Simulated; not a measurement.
Input:

Input:
```yaml
crystal:
  periodic: [false, false, false]
  atoms:
    - {symbol: C, position_ang: [-0.96142764, -0.07408188, 0.00453613]}
    - {symbol: O, position_ang: [-0.85735742, -1.25548595, -0.00924374]}
    - {symbol: O, position_ang: [-0.05212715, 0.87060609, 0.01001768]}
    - {symbol: C, position_ang: [1.34142425, 0.42227939, -0.00276589]}
    - {symbol: H, position_ang: [1.93434146, 1.33069918, 0.00407556]}
    - {symbol: H, position_ang: [1.53575754, -0.18039527, 0.88215728]}
    - {symbol: H, position_ang: [1.52579788, -0.16045005, -0.90304583]}
basis:
  gaussian:
    orbitals: cc-pVDZ
magnetization: {spin_polarized: true, initial_magnetization: 1}
correlation: {method: ccsd_t, electrons: outside_noble_gas}
```

Task: Which total energy does the run end on?

Result: -227.83078 Eh (CCSD(T)/cc-pVDZ). The basis has 71 functions.

It need not be the lowest isomer of its formula.
